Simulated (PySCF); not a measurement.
Spectrum to structure. Method used: PySCF, TDDFT PBE0/def2-SVPD, vertical, gas phase, core orbitals frozen in the response. Geometries: GFN2-xTB, one conformer each.

```csv
state,E (eV),f
S1,7.11,0.016
S2,7.23,0.011
S3,7.37,0.0049
S4,7.51,0.021
S5,7.64,0.0067
S6,7.75,0.0074
S7,7.86,0.042
S8,7.93,0.069
```

Triplets computed (Tamm–Dancoff): 6.87, 6.96, 7.08 eV.

Problem. Which candidate is it? All have the formula C4H11OP.
A. `CCP(C)CO`
B. `CCC[P@@H](C)=O`
C. `COCCPC`

Solution. B. Its S1, at 7.11 eV, is the highest among the candidates; the nearest of the others has S1 at 6.12 eV. S1 is HOMO→LUMO (87%). Löwdin shares by element: HOMO oxygen 58%, carbon 18% or more, phosphorus 14%; LUMO carbon 28% or more, hydrogen 19% or more (atoms not listed hold the other 53%). At the same level the other candidates give, for their lowest levels:
- `COCCPC`: 6.12 eV (f 0.013); 6.26 eV (f 0.076); 6.55 eV (f 0.038); 7.01 eV (f 0.092); 7.17 eV (f 0.067); T1 5.29 eV; HOMO -6.39, LUMO 0.71 eV
- `CCP(C)CO`: 5.95 eV (f 0.083); 6.40 eV (f 0.027); 6.52 eV (f 0.069); 6.62 eV (f 0.030); 7.06 eV (f 0.172); T1 5.03 eV; HOMO -6.63, LUMO 0.38 eV

Conformer computed: `[CH3:1][CH2:2][CH2:3][P@@H:4]([CH3:5])=[O:6]`: C1–C2–C3–P4 -63°, C2–C3–P4–C5 -169°.

Timing: 3 timed runs behind this (TDDFT PBE0/def2-SVPD; inputs of 17 atoms) took 35 s to 1.9 min of wall time each, on one thread of Arm Neoverse V1 (where recorded). Some hosts were shared with other jobs, which can slow a run.
